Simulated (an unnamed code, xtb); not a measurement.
**Ranking isomers of C3HF−**

3 gas-phase structures of C3HF−, found in a search over its isomers (lower ones may exist). Each was relaxed with GFN2-xTB:

A. the doublet with the links of `[C-]#C[CH]F`
B. the doublet with the links of `FC1[C]=[C-]1`
C. the doublet with the links of `[CH-]=C=[C]F`

Q: Which do you expect lowest at r2SCAN-D4/def2-SVPD//GFN2-xTB, and how would the others follow?

A: Calculated order at r2SCAN-D4/def2-SVPD//GFN2-xTB: A (0.0), C (16.2), B (24.2) kcal/mol.

Energies above the lowest of each column, in kcal/mol; the last columns are at r2SCAN-D4/def2-SVPD geometries:

```csv
structure,GFN2-xTB,HF/STO-3G,r2SCAN-D4/def2-SVPD//GFN2-xTB,r2SCAN-D4/def2-SVPD,CCSD(T)/def2-SVPD
A,0.0,0.0,0.0,0.0,0.0
C,5.5,23.7,16.2,14.4,15.7
B,33.3,48.1,24.2,22.9,24.3
```

Every level run on A puts it lowest or level with the lowest. Open shells are spin-unrestricted, some with notable spin contamination.

Programs: unnamed code, xtb 6.7.1.

Wall-clock times with 5 atoms in the input: unnamed code (18 runs), 0.1 to 45 s each. They ran on 2 threads of Arm Neoverse V1. The times give a sense of scale. The hosts were shared, so the times are rough. The unnamed code was a development build.
